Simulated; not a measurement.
Input:

Input:
```yaml
crystal:
  periodic: [false, false, false]
  atoms:
    - {symbol: Na, position_ang: [-0.00000000, -0.00000000, -1.52231061]}
    - {symbol: Cl, position_ang: [0.00000000, 0.00000000, 0.98502451]}
basis:
  gaussian:
    orbitals: def2-SVP
total_charge: -1
magnetization: {spin_polarized: true, initial_magnetization: 1}
correlation: {method: ccsdt, electrons: outside_noble_gas}
```

Question: What final total energy does it print?

Answer: -621.38663 Eh (CCSDT/def2-SVP). The basis has 33 functions.
